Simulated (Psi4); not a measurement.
# HNO3 (peroxynitrous acid): a chain of runs

Wanted: a structure relaxation (SVWN-RPA/6-31G*), then vibrational wavenumbers, then a single-point energy (CCSD(T)/cc-pVDZ) of HNO3 (peroxynitrous acid). 

The results are computed with Psi4 1.11.

### Step 1. Starting point

HNO3: 5 atoms, total charge 0, spin state singlet. SMILES: `O=NOO`. Geometry: relaxed at GFN2-xTB. This is one conformer, not always the lowest. The run starts from this shape.

Bond lengths: O1–N2 1.201 Å, N2–O3 1.273 Å, O3–O4 1.436 Å, O4–H5 0.984 Å. Angles: O1–N2–O3 119.9°, N2–O3–O4 119.3°, O3–O4–H5 102.4°.

### Step 2. A geometry optimisation at SVWN-RPA/6-31G(d) (density fitting, Cartesian functions) (run 1)

hno3.dat reads:

```
memory 1600 MB

molecule geom {
  O      0.065910    -0.913420     1.047340
  N     -0.887330    -0.616080     0.379900
  O     -0.768700     0.249290    -0.545570
  O      0.510450     0.860430    -0.776300
  H      1.079670     0.419780    -0.105350
  symmetry c1
}

set {
  basis        6-31G*
  geom_maxiter 60
}

energy_value, wavefunction = optimize('svwn', return_wfn=True)
```

Run with:

```
psi4 hno3.dat hno3.out -n 1
```

hno3.out:

```text
Psi4 1.11 release

gradient() will perform analytic gradient computation.

   => Loading Basis Set <=

    Name: 6-31G*
    Role: ORBITAL
    Keyword: BASIS

         ---------------------------------------------------------
                                   SCF
                              RKS Reference
                        1 Threads,   1525 MiB Core
         ---------------------------------------------------------

  ==> Geometry <==

    Molecular point group: c1
    Full point group: C1

    Geometry (in Angstrom), charge = 0, multiplicity = 1:

       Center              X                  Y                   Z               Mass
    ------------   -----------------  -----------------  -----------------  -----------------
         O            0.294714571543    -0.833031149787     1.034283390069    15.994914619570
         N           -0.658525428457    -0.535691149787     0.366843390069    14.003074004430
         O           -0.539895428457     0.329678850213    -0.558626609931    15.994914619570
         O            0.739254571543     0.940818850213    -0.789356609931    15.994914619570
         H            1.308474571543     0.500168850213    -0.118406609931     1.007825032230

  Running in c1 symmetry.

  Rotational constants: A =      0.77307  B =      0.25535  C =      0.19195 [cm^-1]
  Rotational constants: A =  23176.19782  B =   7655.18536  C =   5754.48837 [MHz]
  Nuclear repulsion =  123.369138120126280

  Charge       = 0
  Multiplicity = 1
  Electrons    = 32
  Nalpha       = 16
  Nbeta        = 16

  ==> Algorithm <==

  SCF Algorithm Type is DF.
  DIIS enabled.
  MOM disabled.
  Fractional occupation disabled.
  Guess Type is SAD.
  Energy threshold   = 1.00e-08
  Density threshold  = 1.00e-08
  Integral threshold = 1.00e-12

  ==> Primary Basis <==

  Basis Set: 6-31G*
    Blend: 6-31G*
    Number of shells: 26
    Number of basis functions: 62
    Number of Cartesian functions: 62
    Spherical Harmonics?: false
    Max angular momentum: 2

  ==> DFT Potential <==

   => LibXC <=

    Version 7.1.2

   => Composite Functional: SVWN <=

    Slater exchange
    Vosko, Wilk & Nusair (VWN5_RPA)

    Deriv               =              1
    GGA                 =          FALSE
    Meta                =          FALSE

    Exchange Hybrid     =          FALSE
    MP2 Hybrid          =          FALSE

   => Exchange Functionals <=

    1.0000         XC_LDA_X

   => Correlation Functionals <=

    1.0000   XC_LDA_C_VWN_RPA

   => LibXC Density Thresholds  <==

    XC_LDA_C_VWN_RPA:  1.00E-15
    XC_LDA_X:  1.00E-15

   => Molecular Quadrature <=

    Radial Scheme          =       TREUTLER
    Pruning Scheme         =           NONE
    Nuclear Scheme         =       TREUTLER

    Blocking Scheme        =         OCTREE
    BS radius alpha        =              1
    Pruning alpha          =              1
    Radial Points          =             75
    Spherical Points       =            302
    Total Points           =         107137
    Total Blocks           =            850
    Max Points             =            256
    Max Functions          =             62
    Weights Tolerance      =       1.00E-15

   => Loading Basis Set <=

    Name: (6-31G* AUX)
    Role: JKFIT
    Keyword: DF_BASIS_SCF

  ==> Integral Setup <==

  DFHelper Memory: AOs need 0.012 GiB; user supplied 1.073 GiB.
  SCF_SUBTYPE=INCORE selected. In-core MEM_DF algorithm will be used.
  Using in-core AOs.

  ==> MemDFJK: Density-Fitted J/K Matrices <==

    J tasked:                   Yes
    K tasked:                    No
    wK tasked:                   No
    Memory [MiB]:              1099
    Algorithm:                 Core
    Schwarz Cutoff:           1E-12
    Mask sparsity (%):       0.1561
    Fitting Condition:        1E-10

   => Auxiliary Basis Set <=

  Basis Set: (6-31G* AUX)
    Blend: CC-PVDZ-JKFIT
    Number of shells: 105
    Number of basis functions: 349
    Number of Cartesian functions: 349
    Spherical Harmonics?: false
    Max angular momentum: 3

  Cached 100.0% of DFT collocation blocks in 0.044 [GiB].

  Minimum eigenvalue in the overlap matrix is 3.9754886607E-03.
  Reciprocal condition number of the overlap matrix is 6.6161640871E-04.
    Using symmetric orthogonalization.

  ==> Pre-Iterations <==

  SCF Guess: Superposition of Atomic Densities via on-the-fly atomic UHF (no occupation information).

   -------------------------
    Irrep   Nso     Nmo
   -------------------------
     A         62      62
   -------------------------
    Total      62      62
   -------------------------

  ==> Iterations <==

                           Total Energy        Delta E     RMS |[F,P]|

[... 8 lines left out ...]
   @DF-RKS iter   8:  -279.46305164882921   -1.59877e-05   2.36539e-05 DIIS
[... 43 lines left out ...]
    Nuclear Repulsion Energy =            123.3691381201262800
[... 22 lines left out ...]
 Dipole Z            :          0.1670607           -0.1135754            0.0534852
[... 254 lines left out ...]
   @DF-RKS iter   1:  -279.46606603606119   -2.07197e-02   7.85512e-04 DIIS/ADIIS
[... 8 lines left out ...]
   @DF-RKS iter  10:  -279.46699548273762   -1.53477e-12   4.17289e-09 DIIS
[... 22 lines left out ...]
    VV10 Nonlocal Energy =                  0.0000000000000000
[... 117 lines left out ...]
	  Convergence Criteria     1.00e-06 *    3.00e-04 *             o    1.20e-03 *             o
[... 97 lines left out ...]
   @DF-RKS iter   6:  -279.46988235422361   -2.10646e-05   3.55048e-05 DIIS
[... 22 lines left out ...]
    Nuclear Repulsion Energy =            122.9221897205493121
[... 22 lines left out ...]
 Dipole Z            :          0.1382855           -0.0378822            0.1004033
[... 192 lines left out ...]
   @DF-RKS iter   1:  -279.42426404491653   -1.57433e-01   4.37756e-03 DIIS/ADIIS
[... 8 lines left out ...]
   @DF-RKS iter  10:  -279.45803365449427   -2.51816e-09   1.74203e-07 DIIS
[... 22 lines left out ...]
    DFT Exchange-Correlation Energy =     -31.3815463428438548
[... 112 lines left out ...]
	Measures of convergence in internal coordinates in au.
[... 102 lines left out ...]
   @DF-RKS iter   4:  -279.46964717555647   -5.12247e-04   1.91184e-04 DIIS/ADIIS
[... 14 lines left out ...]
    Final Occupation by Irrep:
[... 30 lines left out ...]
 Dipole X            :         -0.8109245            1.0352765            0.2243520
[... 191 lines left out ...]
                           Total Energy        Delta E     RMS |[F,P]|
[... 9 lines left out ...]
   @DF-RKS iter   8:  -279.47079819955854   -2.81543e-07   4.37717e-07 DIIS
[... 22 lines left out ...]
    Two-Electron Energy =                 258.4866952980891028
[... 111 lines left out ...]
	                                 ==> Convergence Check <==
[... 103 lines left out ...]
   @DF-RKS iter   3:  -279.47033410436268   -1.23748e-03   6.06233e-04 DIIS/ADIIS
[... 8 lines left out ...]
  Energy and wave function converged.
[... 22 lines left out ...]
    Total Energy =                       -279.4709560812300992
[... 186 lines left out ...]
    Weights Tolerance      =       1.00E-15
[... 28 lines left out ...]
   @DF-RKS iter   7:  -279.47153017035612   -3.93025e-07   1.10594e-06 DIIS
[... 22 lines left out ...]
    Two-Electron Energy =                 258.1055668316939773
[... 111 lines left out ...]
	                                 ==> Convergence Check <==
[... 103 lines left out ...]
   @DF-RKS iter   3:  -279.47155465326301   -2.45312e-04   9.53982e-05 DIIS
[... 19 lines left out ...]
  @DF-RKS Final Energy:  -279.47156960483807
[... 25 lines left out ...]
 Dipole Y            :         -0.3530686            0.3223497           -0.0307189
[... 192 lines left out ...]
   @DF-RKS iter   0:  -279.47126680861390   -2.79471e+02   3.15886e-04
[... 8 lines left out ...]
   @DF-RKS iter   9:  -279.47159015359853    4.54747e-13   2.35616e-09 DIIS
[... 22 lines left out ...]
    VV10 Nonlocal Energy =                  0.0000000000000000
[... 117 lines left out ...]
	  Convergence Criteria     1.00e-06 *    3.00e-04 *             o    1.20e-03 *             o
[... 97 lines left out ...]
   @DF-RKS iter   6:  -279.47159385996639   -7.16398e-10   7.16982e-07 DIIS
[... 22 lines left out ...]
    Two-Electron Energy =                 258.2272140231551703
[... 111 lines left out ...]
	                                 ==> Convergence Check <==
[... 103 lines left out ...]
   @DF-RKS iter   3:  -279.47159505190808   -7.65495e-05   1.09585e-05 DIIS
[... 19 lines left out ...]
  @DF-RKS Final Energy:  -279.47159523659519
[... 25 lines left out ...]
 Dipole Y            :         -0.3575923            0.3276125           -0.0299798
[... 192 lines left out ...]
   @DF-RKS iter   0:  -279.47165357376656   -2.79472e+02   3.97012e-05
[... 8 lines left out ...]
  Energy and wave function converged.
[... 27 lines left out ...]
    Final Occupation by Irrep:
              A
    DOCC [    16 ]
    NA   [    16 ]
    NB   [    16 ]

  @DF-RKS Final Energy:  -279.47159545744825

   => Energetics <=

    Nuclear Repulsion Energy =            124.1852404632828097
    One-Electron Energy =                -630.4566213761169138
    Two-Electron Energy =                 258.1847599134313782
    DFT Exchange-Correlation Energy =     -31.3849744580455017
    Empirical Dispersion Energy =           0.0000000000000000
    VV10 Nonlocal Energy =                  0.0000000000000000
    Total Energy =                       -279.4715954574482453

Computation Completed

Properties will be evaluated at   0.000000,   0.000000,   0.000000 [a0]

Properties computed using the SCF density matrix

 Multipole Moments:

 ------------------------------------------------------------------------------------
     Multipole            Electronic (a.u.)      Nuclear  (a.u.)        Total (a.u.)
 ------------------------------------------------------------------------------------

 L = 1.  Multiply by 2.5417464519 to convert [e a0] to [Debye]
 Dipole X            :         -0.8011304            1.0911823            0.2900519
 Dipole Y            :         -0.3584922            0.3277469           -0.0307453
 Dipole Z            :          0.1264457            0.0076297            0.1340754
 Magnitude           :                                                    0.3210165

 ------------------------------------------------------------------------------------

	total time  =          1 seconds =       0.02 minutes

         ------------------------------------------------------------
                                   SCF GRAD
         ------------------------------------------------------------

  ==> Geometry <==

    Molecular point group: c1
    Full point group: C1

    Geometry (in Angstrom), charge = 0, multiplicity = 1:

       Center              X                  Y                   Z               Mass
    ------------   -----------------  -----------------  -----------------  -----------------
         O            0.386373238951    -0.748704354894     0.971072831572    15.994914619570
         N           -0.667823460711    -0.574372096744     0.413935401439    14.003074004430
         O           -0.577739284701     0.356903080258    -0.597931310842    15.994914619570
         O            0.702980885678     0.872886038910    -0.736240580527    15.994914619570
         H            1.159274300713     0.345362772610     0.011282117564     1.007825032230

  Nuclear repulsion =  124.185240463282810

   => Molecular Quadrature <=

    Radial Scheme          =       TREUTLER
    Pruning Scheme         =           NONE
    Nuclear Scheme         =       TREUTLER

    Blocking Scheme        =         OCTREE
    BS radius alpha        =              1
    Pruning alpha          =              1
    Radial Points          =             75
    Spherical Points       =            302
    Total Points           =         107018
    Total Blocks           =            856
    Max Points             =            255
    Max Functions          =             62
    Weights Tolerance      =       1.00E-15

  -Total Gradient:
     Atom            X                  Y                   Z
    ------   -----------------  -----------------  -----------------
       1        0.000035553578    -0.000009676847     0.000030203087
       2       -0.000035115991    -0.000015627091    -0.000008285711
       3        0.000042645456    -0.000000395593     0.000028798590
       4       -0.000003652414     0.000028389282    -0.000042544530
       5       -0.000023296739    -0.000019094781     0.000015703960

	total time  =          0 seconds =       0.00 minutes

    			-----------------------------------------

    			 OPTKING 3.0: for geometry optimizations

    			        with contributions from

    			-----------------------------------------

	                            ===> Fragment 1 <==

	 Z (Atomic Numbers)          Masses                          Geom
	       8.000000            15.994915          0.73013960 -1.41484618  1.83506170
	       7.000000            14.003074         -1.26200344 -1.08540596  0.78222454
	       8.000000            15.994915         -1.09176902  0.67444908 -1.12992642
	       8.000000            15.994915          1.32844135  1.64951555 -1.39129306
	       1.000000             1.007825          2.19071093  0.65264105  0.02132011

	 - Coordinate -           - BOHR/RAD -       - ANG/DEG -
	 H(1,5)           =         3.114070           1.647895
	 R(1,2)           =         2.277198           1.205041
	 R(2,3)           =         2.604302           1.378137
[... 6 lines of this table left out ...]
	 D(2,3,4,5)       =        -0.000174          -0.009977

	        --- Internal Coordinate Step in ANG or DEG, aJ/ANG or AJ/DEG ---
	-------------------------------------------------------------------------------
	           Coordinate      Previous         Force          Change          New
	           ----------      --------        ------          ------        ------
	               H(1,5)       1.64789       -0.00003        0.00019       1.64809
	               R(1,2)       1.20504       -0.00032       -0.00003       1.20501
	               R(2,3)       1.37814       -0.00014        0.00000       1.37814
[... 6 lines of this table left out ...]
	           D(2,3,4,5)      -0.00998        0.00000        0.00776      -0.00222
	-------------------------------------------------------------------------------

	                                 ==> Convergence Check <==

	Measures of convergence in internal coordinates in au.

	Criteria marked as inactive (o), active & met (*), and active & unmet ( ).

	----------------------------------------------------------------------------------------------
	   Step    Total Energy     Delta E     Max Force     RMS Force      Max Disp      RMS Disp
	----------------------------------------------------------------------------------------------
	  Convergence Criteria     1.00e-06 *    3.00e-04 *             o    1.20e-03 *             o
	----------------------------------------------------------------------------------------------
	    13    -279.47159546   -2.21e-07 *    7.09e-05 *    2.93e-05 o    3.81e-04 *    1.87e-04 o  ~
	----------------------------------------------------------------------------------------------

Next Geometry in Ang
	Fragment 1 (Ang)

	    O   0.3863190403  -0.7487171600   0.9710419523
	    N  -0.6678617808  -0.5743524246   0.4139592567
	    O  -0.5778234746   0.3568587777  -0.5979737735
	    O   0.7029384558   0.8728415969  -0.7361562460
	    H   1.1594934392   0.3454446502   0.0112472698

    Final optimized geometry and variables:
    Molecular point group: c1
    Full point group: C1

    Geometry (in Angstrom), charge = 0, multiplicity = 1:

    O            0.386373238951    -0.748704354894     0.971072831572
    N           -0.667823460711    -0.574372096744     0.413935401439
    O           -0.577739284701     0.356903080258    -0.597931310842
    O            0.702980885678     0.872886038910    -0.736240580527
    H            1.159274300713     0.345362772610     0.011282117564

    Psi4 run time: 0:00:22.60

[set-up sections that repeat, and orbital energies of the middle runs, are left out above]
```

The script printed:

```text
Optimizer: Optimization complete!
```

Wall time 24 s (1 thread of AMD EPYC 9R45 (Zen 5), shared host); peak memory 0.29 GiB.

The path in brief:

```tsv
step	energy from the first frame kept (eV)	largest force (eV/Å)
0	0.0000	2.2193
1	-0.1073	1.4500
2	-0.1859	1.1015
3	0.1366	1.6200
4	-0.1810	0.6654
5	-0.2108	0.4918
6	-0.2151	0.7290
7	-0.2307	0.1794
8	-0.2318	0.1241
9	-0.2323	0.0730
10	-0.2324	0.0396
11	-0.2325	0.0166
12	-0.2325	0.0026
```

After the run. Bond lengths: O1–N2 1.205 Å, N2–O3 1.378 Å, O3–O4 1.388 Å, O4–H5 1.022 Å. Angles: O1–N2–O3 112.3°, N2–O3–O4 112.6°, O3–O4–H5 98.5°.

(Continued in part 2 of 2.)
